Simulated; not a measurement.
Input file:

```yaml
crystal:
  periodic: [false, false, false]
  atoms:
    - {symbol: Ga, position_ang: [-0.000704, -1.443844, -0.501395]}
    - {symbol: H, position_ang: [-0.000704, -1.493844, -0.551395]}
    - {symbol: H, position_ang: [0.452678, -0.177093, 1.798646]}
    - {symbol: H, position_ang: [-0.460935, -0.239907, 1.828449]}
basis:
  gaussian: {orbitals: STO-3G}
magnetization: {spin_polarized: false, initial_magnetization: 2}
correlation: {active_space: {window: {electrons: 6, orbitals: 4}, fixed_orbitals: true}}
scf: {lower_state_search: off}
```

```sh
$ dft run in.yaml --threads 1 --pin off --events-out ev --progress --plain --max-ram 2393MiB
```

Problem. One thing in this input was set wrong on purpose, beside settings that are merely unusual. What is the gravest fault, and what does the program do?

Solution. Atoms on top of each other. How the run ends: converged.
```
these checks for a lower state are left out or cut short: stability, starts, cluster_reference, orbital_swaps, neighbouring_geometries, increment
202 factors; integrals over basis functions are off by at most 3.0e-5 eV
mean field evaluation 1: about -47935.0660 eV, gradient 1.9e1 eV
mean field evaluation 2: about -47935.0601 eV, gradient 1.9e1 eV
mean field evaluation 4: about -47935.4923 eV, gradient 1.6e-1 eV
mean field evaluation 8: about -47935.4928 eV, gradient 1.6e-3 eV
mean field -47935.49278600 eV, -1761.5968680414 hartree, gradient 7.6e-7 eV, S^2 2.000000; 0 other end points of the search recorded, 0 dependent functions left out
reference -47935.49278600 eV, -1761.5968680414 hartree; 18, 16 occupied and 3, 5 virtual orbitals, 202 factors
state -47935.49278600 eV, -1761.5968680414 hartree
Total energy: -47935.49278600 eV, -1761.5968680414 hartree
Checks for a lower state left out: stability, starts, cluster_reference, orbital_swaps, neighbouring_geometries, increment
```

The calculation behind this (4 atoms in its input) took 0.09 s on one thread of Intel Xeon 6975P-C. The host was shared with other jobs. The program was a development build.
